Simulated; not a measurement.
Born–Oppenheimer molecular dynamics of C$_{2}$H$_{3}$NO (7 atoms, charge 0, multiplicity 1). It starts from a relaxed structure.

These are results of UKS CAM-B3LYP-D4/STO-3G, not measurements.

```json
{
  "ensemble": "NVT, Langevin thermostat",
  "time step": "1 fs",
  "steps asked": "100",
  "set temperature": "700 K",
  "friction": "0.05 /fs",
  "seed": "406488"
}
```

First frame:

```xyz
7
Properties=species:S:1:pos:R:3
N -0.524 0.967 -0.484
C 0.452 0.148 0.272
C 0.582 -1.163 0.130
O 0.724 -2.359 -0.051
H -1.105 0.299 -1.057
H -1.212 1.349 0.224
H 1.144 0.691 0.921
```

Problem. What does the run give?

Solution. All steps were run.

```
steps done                                               : 100
time covered                                             : 100 fs
mean temperature over the second half                    : 559 K
spread of the potential energy over the second half      : 12.9 meV per atom
mean potential energy of the second half above the start : 46.9 meV per atom
```

The mean temperature of the second half is 20 % below the set value. A run of 0.1 ps of so small a system gives no equilibrium averages. Limits of this set-up: minimal basis.

Problem. What happens to the structure?

Solution. The same pairs are bonded in the first frame and the last. Pairs count as bonded within 1.25 times the sum of covalent radii (0.12 Å more for H–H). Another seed would give other details.

Problem. How do temperature and energy run in time?

Solution. 
```tsv
time (fs)	T (K)	potential energy less start (eV)
0.0	600	0.000
5.0	505	0.321
10.0	311	0.542
15.0	405	0.316
20.0	234	0.310
25.0	441	0.360
30.0	547	0.357
35.0	558	0.249
40.0	585	0.259
45.0	486	0.328
50.0	406	0.292
55.0	547	0.148
60.0	501	0.426
65.0	475	0.394
70.0	536	0.334
75.0	558	0.370
80.0	456	0.333
85.0	393	0.490
90.0	628	0.347
95.0	597	0.341
100.0	890	0.416
```

Time of the run: 6.7 min on 1 CPU thread of a shared host.
